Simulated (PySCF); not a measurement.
# Basis-set dependence of population analyses: `CC=C=C=CC`

Compound: C6H8.
Structure used (PBE0-D3(BJ)/def2-SVP), in Å, numbered top down from 1:
```xyz
14
C6H8 angstrom
C     -3.1886   -0.1948    0.2153
C     -1.9770    0.6606    0.4091
C     -0.7262    0.2361    0.3390
C      0.4720   -0.1895    0.2683
C      1.7229   -0.6137    0.1982
C      2.9338    0.2426    0.3924
H     -2.9166   -1.2371    0.0016
H     -3.8055    0.1835   -0.6172
H     -3.8273   -0.1774    1.1144
H     -2.1479    1.7235    0.6267
H      1.8944   -1.6765   -0.0195
H      3.5747    0.2227   -0.5051
H      2.6610    1.2855    0.6024
H      3.5488   -0.1329    1.2275
```

PBE0 throughout (PySCF), one geometry, spherical d and f functions. Geometry: PBE0-D3(BJ)/def2-SVP; no solvent, vibrations or thermal averaging. Atoms taken as equivalent share a column and are averaged.

Mulliken charges (e):

| basis | functions | C1/C6 | C2/C5 | C3/C4 | H7 (×6) | H10/H11 |
| --- | --- | --- | --- | --- | --- | --- |
| STO-3G | 38 | -0.235 | -0.088 | -0.041 | +0.091 | +0.091 |
| 6-31G | 70 | -0.528 | -0.193 | -0.015 | +0.183 | +0.186 |
| 6-31G* | 100 | -0.557 | -0.373 | +0.166 | +0.192 | +0.188 |
| def2-SVP | 124 | -0.029 | -0.265 | +0.057 | +0.057 | +0.065 |
| 6-311+G(2d,p) | 210 | -0.604 | -0.142 | +0.156 | +0.154 | +0.128 |
| def2-TZVP | 234 | -0.319 | -0.184 | -0.024 | +0.131 | +0.133 |

IAO charges (e):

```csv
basis,functions,C1/C6,C2/C5,C3/C4,H7 (×6),H10/H11
STO-3G,38,-0.397,-0.149,-0.028,+0.144,+0.142
6-31G,70,-0.432,-0.156,-0.045,+0.157,+0.161
6-31G*,100,-0.411,-0.151,-0.045,+0.151,+0.155
def2-SVP,124,-0.402,-0.148,-0.048,+0.148,+0.153
"6-311+G(2d,p)",210,-0.423,-0.157,-0.050,+0.156,+0.163
def2-TZVP,234,-0.423,-0.157,-0.049,+0.156,+0.162
```

Which scheme is steadiest as the basis changes?

Largest range over the bases for any column: IAO 0.03 e, Mulliken 0.57 e. IAO charges move least and Mulliken charges most, counted in e. Without the minimal STO-3G basis the ranges are IAO 0.03, Mulliken 0.57 e.

How much do the charges still move between the two largest bases, 6-311+G(2d,p) and def2-TZVP?

At most, over all atoms: Mulliken 0.285 e, IAO 0.001 e.

What do the same runs give for the total energy and the frontier levels?

```
        basis  energy (Eh)  HOMO (eV)  LUMO (eV)
       STO-3G    -230.2515      -4.42       1.56
        6-31G    -233.0198      -6.09      -0.73
       6-31G*    -233.0680      -6.10      -0.79
     def2-SVP    -232.9069      -6.30      -1.03
6-311+G(2d,p)    -233.1361      -6.35      -1.14
    def2-TZVP    -233.1550      -6.34      -1.11
```

Wall-clock times with 14 atoms in the input: PBE0/STO-3G NMR shielding, 4.5 s; PBE0/6-31G NMR shielding, 8 s; PBE0/6-31G* NMR shielding, 11 s; PBE0/def2-SVP NMR shielding, 14 s; PBE0/6-311+G(2d,p) NMR shielding, 32 s; PBE0/def2-TZVP NMR shielding, 39 s. They ran on one thread (processor not recorded). Each time covers all that its run computed.
